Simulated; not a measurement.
# Relaxing ZrTl

All numbers below come from DFT PBE, scalar-relativistic, plane waves, PAW. Cutoff 420 eV, Γ-centred k mesh, Gaussian smearing, no spin polarisation in the final step.

ZrTl was placed on the zinc blende structure type (F-43m, No. 216), with Zr in place of Zn, Tl in place of S, at a guessed volume.

```xyz
2
Lattice="0.0000 2.9364 2.9364 2.9364 0.0000 2.9364 2.9364 2.9364 0.0000" Properties=species:S:1:pos:R:3 pbc="T T T"
Zr    0.0000    0.0000    0.0000
Tl    4.4046    4.4046    4.4046
```

Cell and atoms relax at zero pressure; the relaxation can't lower the symmetry of the start. After a coarse first stage the cell is made exact in the group found at 0.06 Å.

Formation energies are uncorrected and refer to the elements' standard structures at the same level.

Task: Which crystal results?

Result: It keeps F-43m (No. 216). The result has the zinc blende structure. Conventional cell: a = 6.552 Å. Around Zr lie 4 Tl at 2.84 Å; Tl is coordinated by 4 Zr at 2.84 Å.

```
Zr Tl
1.0
     0.00000    3.27613    3.27613
     3.27613    0.00000    3.27613
     3.27613    3.27613    0.00000
Zr Tl
1 1
Direct
  0.00000 0.00000 0.00000
  0.75000 0.75000 0.75000
```

Task: What are its volume, energy, density and gap?

Result: The volume per atom is 35.16 Å³, the density is 6.98 g/cm³ and the energy over the elements is 1.16 eV/atom. The gap on the 14×14×14 mesh is 0 eV (a metal).

The final run used a 14×14×14 mesh on its 2-atom cell and 0.10 eV smearing. The k mesh leaves about 4 meV/atom of noise in metals. Spin–orbit coupling is left out. Symmetry constrained the relaxation, so the result can be a saddle point. The steps took of the order of 50 core-seconds in all.

Cost: 3 runs of about 0.83 core-minutes in all, on Arm Neoverse V2 (shared hosts).